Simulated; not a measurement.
bcc W, treated with PBE (plane waves, PAW).

Run with plane-wave cutoff 500 eV, 18×18×1 k mesh (along the axes of the cell as run), Fermi–Dirac smearing 0.1 eV, scalar-relativistic PAW data made under PBE.

Q: Give the computed surface energy of the (100) face and work function of the (100) face.

A: 
- surface energy of the (100) face = 4.02 J/m²
- work function of the (100) face = 4.10 eV

The slab of 8 atoms is relaxed and unreconstructed.

Spin–orbit coupling is not included.

Computed values are for the static lattice.

The program is a code for electronic structure.
